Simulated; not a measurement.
Related cells compared by their volume per atom.

Cell A: Si (P6₃/mmc), 4 atoms in the cell; this is a structure built by hand that this text hasn't matched to a measured one, k-point mesh 12×12×6 on the run's own vectors.
```
Si
1.0
    3.85112     0.00000     0.00000
   -1.92556     3.33517     0.00000
    0.00000     0.00000     6.36510
Si
4
Direct
  0.33333   0.66667   0.06294
  0.66667   0.33333   0.56294
  0.66667   0.33333   0.93706
  0.33333   0.66667   0.43706
```

Cell B: Ge (P6₃/mmc), 4 atoms in the cell; this is a structure built by hand that this text hasn't matched to a measured one, k-point mesh 12×12×6 on the run's own vectors.
```yaml
crystal:
  lattice:
    - [4.05816, 0.00000, 0.00000]
    - [-2.02908, 3.51447, 0.00000]
    - [0.00000, 0.00000, 6.69327]
  atoms:
    - { symbol: Ge, position: [0.33333, 0.66667, 0.06280] }
    - { symbol: Ge, position: [0.66667, 0.33333, 0.56280] }
    - { symbol: Ge, position: [0.66667, 0.33333, 0.93720] }
    - { symbol: Ge, position: [0.33333, 0.66667, 0.43720] }
```

Computed with an electronic-structure code (plane waves, PAW), its PAW set soft_1. Each column's cells are at rest at that level. No structure search was made; lower ones may exist. The meshes named are those of the closing points.

Values (Å³):

```csv
system,PBE
A,20.44
B,23.87
```

With PBE the value of B exceeds that of A by 3.43 Å³.

The program is a first-principles code.
